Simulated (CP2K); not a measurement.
**HCl (hydrogen chloride): GFN2-xTB**

Aim: the vertical electron affinity of HCl (hydrogen chloride) at GFN2-xTB, from 2 runs. 

The results are computed with CP2K 2026.2.

2 further runs of the same task are left out: 1 that didn't finish, 1 set aside as unsound or not needed.

## (1) The structure to begin with

HCl: 2 atoms, total charge 0, spin state singlet. SMILES: `Cl`. Geometry: relaxed at PBE0-D4/def2-TZVP.

Bond lengths: Cl1–H2 1.279 Å.

## (2) Energy and gradient at GFN2-xTB

Contents of molecule.inp:

```
&GLOBAL
   PROJECT_NAME molecule
   RUN_TYPE ENERGY_FORCE
   PRINT_LEVEL MEDIUM
&END
&FORCE_EVAL
   METHOD Quickstep
   &DFT
      ! Quickstep
      &QS
         METHOD XTB
         EPS_DEFAULT 1.0E-10
         &XTB
            GFN_TYPE TBLITE
            &TBLITE
               METHOD GFN2
            &END
            CHECK_ATOMIC_CHARGES F
         &END
      &END
      ! cluster boundary conditions
      &POISSON
         PERIODIC NONE
         POISSON_SOLVER ANALYTIC
      &END
      ! self-consistent field
      &SCF
         SCF_GUESS ATOMIC
         EPS_SCF 1.0E-07
         MAX_SCF 150
         ADDED_MOS 8
         &DIAGONALIZATION
            ALGORITHM STANDARD
         &END
         &MIXING
            METHOD DIRECT_P_MIXING
            ALPHA 0.4
         &END
         &SMEAR ON
            METHOD FERMI_DIRAC
            ELECTRONIC_TEMPERATURE [K] 300
         &END
      &END
      ! extra output
      &PRINT
         &MOMENTS
            PERIODIC F
            REFERENCE COM
            MAX_MOMENT 1
         &END
         &MO ON
            ENERGIES T
            OCCUPATION_NUMBERS T
            NDIGITS 6
            &EACH
               QS_SCF 0
            &END
            ADD_LAST NUMERIC
         &END
         &HIRSHFELD OFF
         &END
      &END
   &END
   ! atoms, cell and kinds
   &SUBSYS
      ! box in angstrom
      &CELL
         ABC 17.1 16.4 16.6
         PERIODIC NONE
      &END
      &COORD
         Cl     0.546000    -0.178500     0.280800
         H     -0.546000     0.178500    -0.280800
      &END
      &TOPOLOGY
         &CENTER_COORDINATES
         &END
      &END
   &END
   &PRINT
      &FORCES ON
      &END
   &END
&END
```

Run with:

```console
$ OMP_NUM_THREADS=1 cp2k.psmp molecule.inp > molecule.out
```

Standard output:

```text
CP2K| version string:                                       CP2K version 2026.2
[...]
 GLOBAL| Method name                                                        CP2K
[...]
 GLOBAL| Run type                                                   ENERGY_FORCE
[...]
                             - Atoms:                                          2
[...]
                             - Spherical basis functions:                     10
[...]
 Number of electrons:                                                          8
[...]
  *** SCF run converged in    10 steps ***
[...]
  Fermi energy:                                                -0.13795776369590
[...]
 TB_DIPOLE| Moment [Debye]         -1.73439095       0.56701242      -0.89197249
 TB_DIPOLE| Derivative [a.u.]       0.00000000       0.00000000       0.00000000
[...]
 ENERGY| Total FORCE_EVAL ( QS ) energy [hartree]             -5.052812204515246
 FORCES| Atomic forces [hartree/bohr]
 FORCES|   Atom     x               y               z               |f|
 FORCES|      1 -6.64915639E-04  2.17376267E-04 -3.41956615E-04   7.78652410E-04
 FORCES|      2  6.64915639E-04 -2.17376267E-04  3.41956615E-04   7.78652410E-04
 FORCES| Sum     0.00000000E+00  0.00000000E+00  0.00000000E+00
 FORCES| Total atomic force                                       0.00000000E+00
[...]
```

It took 0.28 s on 1 thread of Arm Neoverse V1, shared host.

## (3) The doublet anion at the same level

Contents of calc.inp:

```
&GLOBAL
 PROJECT calc
 RUN_TYPE ENERGY_FORCE
 PRINT_LEVEL MEDIUM
&END GLOBAL

&FORCE_EVAL
 METHOD QS
 &DFT
  CHARGE -1
  MULTIPLICITY 2
  UKS T
  &QS
   METHOD XTB
   EPS_DEFAULT 1.0E-10
   &XTB
    GFN_TYPE TBLITE
    &TBLITE
     METHOD GFN2
    &END TBLITE
    CHECK_ATOMIC_CHARGES F
   &END XTB
  &END QS
  &POISSON
   PERIODIC NONE
   POISSON_SOLVER ANALYTIC
  &END POISSON
  &SCF
   SCF_GUESS ATOMIC
   EPS_SCF 1.0E-07
   MAX_SCF 150
   ADDED_MOS 2
   &DIAGONALIZATION
    ALGORITHM STANDARD
   &END DIAGONALIZATION
   &MIXING
    METHOD DIRECT_P_MIXING
    ALPHA 0.4
   &END MIXING
   &SMEAR ON
    METHOD FERMI_DIRAC
    ELECTRONIC_TEMPERATURE [K] 300
   &END SMEAR
  &END SCF
  &PRINT
   &MOMENTS
    PERIODIC F
    REFERENCE COM
    MAX_MOMENT 1
   &END MOMENTS
   &MO ON
    ENERGIES T
    OCCUPATION_NUMBERS T
    NDIGITS 6
    &EACH
     QS_SCF 0
    &END EACH
    ADD_LAST NUMERIC
   &END MO
   &HIRSHFELD OFF
   &END HIRSHFELD
  &END PRINT
 &END DFT
 &SUBSYS
  &CELL
   ABC 17.1 16.4 16.6
   PERIODIC NONE
  &END CELL
  &COORD
   Cl     0.546000    -0.178500     0.280800
   H     -0.546000     0.178500    -0.280800
  &END COORD
  &TOPOLOGY
   &CENTER_COORDINATES
   &END CENTER_COORDINATES
  &END TOPOLOGY
 &END SUBSYS
 &PRINT
  &FORCES ON
  &END FORCES
 &END PRINT
&END FORCE_EVAL
```

Run with:

```console
$ OMP_NUM_THREADS=1 cp2k.psmp calc.inp > calc.out
```

Standard output:

```text
CP2K| version string:                                       CP2K version 2026.2
[...]
 GLOBAL| Method name                                                        CP2K
[...]
 GLOBAL| Run type                                                   ENERGY_FORCE
[...]
                             - Atoms:                                          2
[...]
                             - Spherical basis functions:                     10
[...]
 Number of electrons:                                                          5
[...]
  *** SCF run converged in    13 steps ***
[...]
  Fermi energy:                                                 0.16409823995529
[...]
 TB_DIPOLE| Moment [Debye]          0.76670171      -0.25065248       0.39430374
 TB_DIPOLE| Derivative [a.u.]       0.00000000       0.00000000       0.00000000
[...]
 ENERGY| Total FORCE_EVAL ( QS ) energy [hartree]             -5.030106216295883
 FORCES| Atomic forces [hartree/bohr]
 FORCES|   Atom     x               y               z               |f|
 FORCES|      1  2.15195882E-01 -7.03524998E-02  1.10672168E-01   2.52006092E-01
 FORCES|      2 -2.15195882E-01  7.03524998E-02 -1.10672168E-01   2.52006092E-01
 FORCES| Sum     0.00000000E+00  0.00000000E+00  0.00000000E+00
 FORCES| Total atomic force                                       0.00000000E+00
[...]
```

Wall time 0.3 s (1 thread of Arm Neoverse V1, shared host).

## (4) What came out

At GFN2-xTB:

```
                                              quantity        value
                             singlet HCl: total energy  -5.05281 Eh
singlet HCl: dipole moment (from atomic charges alone)       2.03 D
                              singlet HCl: HOMO energy    -12.00 eV
                              singlet HCl: LUMO energy     -2.84 eV
                            singlet HCl: HOMO–LUMO gap      9.16 eV
                 singlet HCl: largest force on an atom   0.040 eV/Å
                           doublet anion: total energy  -5.03011 Eh
     doublet anion: HOMO energy (highest over α and β)      4.03 eV
      doublet anion: LUMO energy (lowest over α and β)      4.90 eV
               doublet anion: largest force on an atom  12.959 eV/Å
     vertical electron affinity (to the doublet anion)    -0.618 eV
```

What this shows: The anion lies 0.62 eV (14.2 kcal/mol) above the neutral: the electron isn't bound at this level. The dipole (singlet HCl) comes from point charges on the atoms alone, without atomic dipoles, so it is partial. The HOMO (doublet anion) lies at positive energy, 4.03 eV: the electron is unbound at this level or held by a compact basis; values depend on the basis.
